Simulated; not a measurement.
Input file for the program: U-r2SCAN/def2-TZVPP on CH, 2S+1 = 2, a spin state set in the input, which need not be the lowest, a point of a bond scan (R = 1.126 Å).

Input:
```yaml
crystal:
  periodic: [false, false, false]
  atoms:
    - {symbol: H, position_ang: [0.00000000, 0.00000000, 0.00000000]}
    - {symbol: C, position_ang: [0.00000000, 0.00000000, 1.12619500]}
basis:
  gaussian:
    orbitals: def2-TZVPP
    pivot_positions_ang: [[0.00000000, 0.00000000, 0.00000000], [0.00000000, 0.00000000, 1.12619500]]
hamiltonian:
  xc: {name: r2SCAN}
magnetization: {spin_polarized: true, initial_magnetization: 1}
output: {forces: true, orbitals: {seedname: ./end}}
```

It printed:

```
WARN dft: RAYON_NUM_THREADS=1 ignored (pool sized by the plan → 1); use --threads N
Functional definition: r2SCAN
integrals: 0.00 GiB planned
239 factors; their error is unknown
mean field: 0.09 GiB planned
mean field evaluation 1: about -1046.1109 eV, gradient 9.5e0 eV
mean field evaluation 2: about -1046.3259 eV, gradient 7.1e0 eV
mean field evaluation 4: about -1046.6211 eV, gradient 1.7e-1 eV
mean field evaluation 8: about -1046.6110 eV, gradient 4.1e-3 eV
mean field evaluation 16: about -1046.6628 eV, gradient 6.3e-1 eV
mean field evaluation 32: about -1046.6110 eV, gradient 1.1e-4 eV
mean field -1046.68170710 eV, -38.4648432696 hartree, gradient 1.2e-5 eV, S^2 1.072729; 6 other end points of the search recorded, 0 dependent functions left out
the calculation of the forces begins
reference -1046.68171592 eV, -38.4648435936 hartree; 4, 3 occupied and 41, 42 virtual orbitals, 239 factors
Total energy: -1046.68171592 eV, -38.4648435936 hartree
Atom 0 at     0.000000     0.000000     0.000000 Å, force    -0.000001    -0.000000     0.215606 eV/Å
Atom 1 at     0.000000     0.000000     1.126195 Å, force     0.000001     0.000000    -0.215606 eV/Å
Dipole moment:    -0.020017     0.000000    -0.277165 e Å
```

Self-consistency was reached. Its determinant has ⟨S²⟩ = 1.07, a mixture of spin states.

Cost: around 1.1 core-seconds (rough).
